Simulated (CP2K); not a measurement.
# BH2O (SMILES B[O]): UPBE/TZV2P-MOLOPT-PBE-GTH (core potential)

Aim: the energy change on altering one bond length of BH2O at UPBE/TZV2P-MOLOPT-PBE-GTH (core potential), from 2 runs. 

The calculation is run with CP2K 2026.2.

1 further run of the same task is left out (set aside as unsound or not needed).

### 1 The molecule

BH2O has 4 atoms, charge 0, and is taken as a doublet. As SMILES, `B[O]`. The shape is that of a PBE0-D4/def2-TZVP optimisation.

Bond lengths: B1–O2 1.281 Å, B1–H3 1.211 Å, B1–H4 1.211 Å. Angles: O2–B1–H3 119.9°, O2–B1–H4 119.9°, H3–B1–H4 120.2°.

### 2 The energy at UPBE/TZV2P-MOLOPT-PBE-GTH (core potential)

File molecule.xyz:

```xyz
4

B     -0.001100    -0.010300    -0.015100
O      1.025300    -0.340800     0.676900
H     -1.052600    -0.587700     0.151600
H      0.083900     0.878500    -0.833600
```

File gas.inp:

```
&GLOBAL
  PROJECT_NAME gas
  RUN_TYPE ENERGY
  PRINT_LEVEL MEDIUM
&END GLOBAL

&FORCE_EVAL
  METHOD QUICKSTEP
  &DFT
    BASIS_SET_FILE_NAME BASIS_MOLOPT_UZH
    POTENTIAL_FILE_NAME POTENTIAL_UZH
    CHARGE 0
    MULTIPLICITY 2
    UNRESTRICTED_KOHN_SHAM T
    &QS
      METHOD GPW
      EPS_DEFAULT 1.0E-10
    &END QS
    &MGRID
      CUTOFF 400
      REL_CUTOFF 50
      NGRIDS 4
    &END MGRID
    &POISSON
      PERIODIC NONE
      POISSON_SOLVER MULTIPOLE
    &END POISSON
    &SCF
      SCF_GUESS ATOMIC
      EPS_SCF 1.0E-06
      MAX_SCF 30
      &OT ON
        MINIMIZER DIIS
        PRECONDITIONER FULL_ALL
      &END OT
      &OUTER_SCF
        EPS_SCF 1.0E-06
        MAX_SCF 10
      &END OUTER_SCF
    &END SCF
    &XC
      &XC_FUNCTIONAL PBE
      &END XC_FUNCTIONAL
    &END XC
    &PRINT
      &MOMENTS
        PERIODIC F
        REFERENCE COM
        MAX_MOMENT 1
      &END MOMENTS
      &MO_CUBES
        NLUMO 1
        NHOMO -1
        WRITE_CUBE F
      &END MO_CUBES
      &HIRSHFELD OFF
      &END HIRSHFELD
    &END PRINT
  &END DFT
  &SUBSYS
    &CELL
      ABC [angstrom] 9.1 8.5 8.5
      PERIODIC NONE
    &END CELL
    &TOPOLOGY
      COORD_FILE_NAME molecule.xyz
      COORD_FILE_FORMAT XYZ
      &CENTER_COORDINATES
      &END CENTER_COORDINATES
    &END TOPOLOGY
    &KIND B
      BASIS_SET TZV2P-MOLOPT-PBE-GTH-q3
      POTENTIAL GTH-PBE-q3
    &END KIND
    &KIND O
      BASIS_SET TZV2P-MOLOPT-PBE-GTH-q6
      POTENTIAL GTH-PBE-q6
    &END KIND
    &KIND H
      BASIS_SET TZV2P-MOLOPT-PBE-GTH-q1
      POTENTIAL GTH-PBE-q1
    &END KIND
  &END SUBSYS
&END FORCE_EVAL
```

Launch:

```sh
$ OMP_NUM_THREADS=1 cp2k.psmp -i gas.inp > gas.out 2>&1
```

Output, shortened:

```text
CP2K| version string:                                       CP2K version 2026.2
[...]
 GLOBAL| Method name                                                        CP2K
[...]
 GLOBAL| Run type                                                         ENERGY
[...]
 DFT| Spin unrestricted (spin-polarized) Kohn-Sham calculation               UKS
 DFT| Multiplicity                                                             2
[...]
 DFT| Charge                                                                   0
[...]
 FUNCTIONAL| PBE:
 QS| Method:                                                                 GPW
[...]
 QS| Density cutoff [a.u.]:                                                200.0
[...]
 QS| Relative density cutoff [a.u.]:                                        25.0
[...]
                             - Atoms:                                          4
[...]
                             - Spherical basis functions:                     86
[...]
 Number of electrons:                                                          6
[...]
     1 OT DIIS     0.15E+00    1.1     0.05797351       -19.4448328295 -1.94E+01
[...]
    16 OT DIIS     0.15E+00    1.2     0.00000059       -19.9973784732 -7.17E-10
  *** SCF run converged in    16 steps ***
[...]
  Overlap energy of the core charge distribution:               0.00000675797642
  Self energy of the core charge distribution:                -50.40867645555392
  Core Hamiltonian energy:                                     14.74516590203113
  Hartree energy:                                              20.86157271237273
  Exchange-correlation energy:                                 -5.19544739004045
  Total energy:                                               -19.99737847321409
[...]
                     Mulliken Population Analysis
 #  Atom  Element  Kind  Atomic population (alpha,beta) Net charge  Spin moment
       1     B        1         1.320298     1.355516     0.324186    -0.035218
       2     O        2         3.506974     2.795424    -0.302397     0.711550
       3     H        3         0.586354     0.424561    -0.010915     0.161793
       4     H        3         0.586375     0.424499    -0.010874     0.161876
 # Total charge and spin        6.000000     5.000000     0.000000     1.000000
[...]
  Dipole moment [Debye]
    X= -0.1284540E+01 Y=  0.4144110E+00 Z= -0.8688045E+00  Total=      1.6051793
[...]
 WARNING : did not converge in ot_eigensolver
 number of iterations          299  exceeded maximum
 current gradient / target gradient   1.1431850560537600E-005  /    1.0000000000000001E-005
[...]
 WARNING : did not converge in ot_eigensolver
 number of iterations          299  exceeded maximum
 current gradient / target gradient   1.6706999413218862E-005  /    1.0000000000000001E-005
[...]
 HOMO - LUMO gap [eV] :    3.178772
 ENERGY| Total FORCE_EVAL ( QS ) energy [hartree]            -19.997378473214095
[...]
```

It took 22 s on 1 thread of Arm Neoverse V2, shared host; peak memory 0.77 GiB.

### 3 The distorted shape, same level

File calc.inp:

```
&GLOBAL
    PROJECT_NAME calc
    RUN_TYPE ENERGY
    PRINT_LEVEL MEDIUM
&END GLOBAL

&FORCE_EVAL
    METHOD QUICKSTEP
    &DFT
        BASIS_SET_FILE_NAME BASIS_MOLOPT_UZH
        POTENTIAL_FILE_NAME POTENTIAL_UZH
        MULTIPLICITY 2
        LSD T
        &QS
            METHOD GPW
            EPS_DEFAULT 1.0E-10
        &END QS
        # plane-wave cutoff in Ry
        &MGRID
            CUTOFF 400
            REL_CUTOFF 50
            NGRIDS 4
        &END MGRID
        # no periodic images
        &POISSON
            PERIODIC NONE
            POISSON_SOLVER MULTIPOLE
        &END POISSON
        # SCF settings
        &SCF
            SCF_GUESS ATOMIC
            EPS_SCF 1.0E-06
            MAX_SCF 30
            &OT
                MINIMIZER CG
                PRECONDITIONER FULL_SINGLE_INVERSE
            &END OT
            &OUTER_SCF
                EPS_SCF 1.0E-06
                MAX_SCF 10
            &END OUTER_SCF
        &END SCF
        &XC
            &XC_FUNCTIONAL PBE
            &END XC_FUNCTIONAL
        &END XC
        &PRINT
            &MOMENTS
                PERIODIC F
                REFERENCE COM
                MAX_MOMENT 1
            &END MOMENTS
            &MO_CUBES
                NLUMO 3
                NHOMO -1
                WRITE_CUBE F
            &END MO_CUBES
            &HIRSHFELD OFF
            &END HIRSHFELD
        &END PRINT
    &END DFT
    &SUBSYS
        # box in angstrom
        &CELL
            ABC 9.6 8.8 8.5
            PERIODIC NONE
        &END CELL
        &COORD
            SCALED T
            B    0.52869042   0.49871045   0.50744118
            O    0.63560708   0.46115364   0.58885294
            H    0.36439292   0.40028955   0.53685894
            H    0.53754458   0.59971045   0.41114706
        &END COORD
        &KIND B
            BASIS_SET TZV2P-MOLOPT-PBE-GTH-q3
            POTENTIAL GTH-PBE-q3
        &END KIND
        &KIND O
            BASIS_SET TZV2P-MOLOPT-PBE-GTH-q6
            POTENTIAL GTH-PBE-q6
        &END KIND
        &KIND H
            BASIS_SET TZV2P-MOLOPT-PBE-GTH-q1
            POTENTIAL GTH-PBE-q1
        &END KIND
    &END SUBSYS
&END FORCE_EVAL
```

Launch:

```sh
$ OMP_NUM_THREADS=1 cp2k.psmp -i calc.inp > calc.out 2>&1
```

Output, shortened:

```text
CP2K| version string:                                       CP2K version 2026.2
[...]
 GLOBAL| Method name                                                        CP2K
[...]
 GLOBAL| Run type                                                         ENERGY
[...]
 DFT| Spin unrestricted (spin-polarized) Kohn-Sham calculation               UKS
 DFT| Multiplicity                                                             2
[...]
 DFT| Charge                                                                   0
[...]
 FUNCTIONAL| PBE:
 QS| Method:                                                                 GPW
[...]
 QS| Density cutoff [a.u.]:                                                200.0
[...]
 QS| Relative density cutoff [a.u.]:                                        25.0
[...]
                             - Atoms:                                          4
[...]
                             - Spherical basis functions:                     86
[...]
 Number of electrons:                                                          6
[...]
     1 OT CG       0.80E-01    1.1     0.08887698       -19.2360882631 -1.92E+01
[...]
    25 OT CG       0.20E+00    1.2     0.00000073       -19.9494508694 -1.40E-10
  *** SCF run converged in    25 steps ***
[...]
  Overlap energy of the core charge distribution:               0.00000564395500
  Self energy of the core charge distribution:                -50.40867645555392
  Core Hamiltonian energy:                                     14.49946655932144
  Hartree energy:                                              21.05506725780072
  Exchange-correlation energy:                                 -5.09531387496872
  Total energy:                                               -19.94945086944547
[...]
                     Mulliken Population Analysis
 #  Atom  Element  Kind  Atomic population (alpha,beta) Net charge  Spin moment
       1     B        1         1.250421     1.396904     0.352675    -0.146483
       2     O        2         3.435807     2.928736    -0.364543     0.507072
       3     H        3         0.756472     0.223900     0.019627     0.532572
       4     H        3         0.557299     0.450460    -0.007760     0.106839
 # Total charge and spin        6.000000     5.000000     0.000000     1.000000
[...]
 HOMO - LUMO gap [eV] :    3.028113
 ENERGY| Total FORCE_EVAL ( QS ) energy [hartree]            -19.949450869445474
[...]
```

It took 47 s on 1 thread of Arm Neoverse V2, shared host; peak memory 0.77 GiB.

### 4 What came out

Level: UPBE/TZV2P-MOLOPT-PBE-GTH (core potential).

```
                                                         quantity         value
                                        first shape: total energy  -19.99738 Eh
                                       first shape: dipole moment        1.61 D
                  first shape: HOMO energy (highest over α and β)      -7.67 eV
                   first shape: LUMO energy (lowest over α and β)      -5.69 eV
                                                first shape: ⟨S²⟩         0.755
                                    distorted shape: total energy  -19.94945 Eh
                                   distorted shape: dipole moment        2.03 D
              distorted shape: HOMO energy (highest over α and β)      -7.62 eV
               distorted shape: LUMO energy (lowest over α and β)      -5.71 eV
                                            distorted shape: ⟨S²⟩         0.773
energy change with the B1–H3 bond stretched from 1.211 to 1.817 Å      1.304 eV
```

What this shows: With the B1–H3 bond stretched from 1.211 to 1.817 Å the energy rises by 1.30 eV (126 kJ/mol). The first shape isn't relaxed at this level, so the change isn't measured from a minimum.
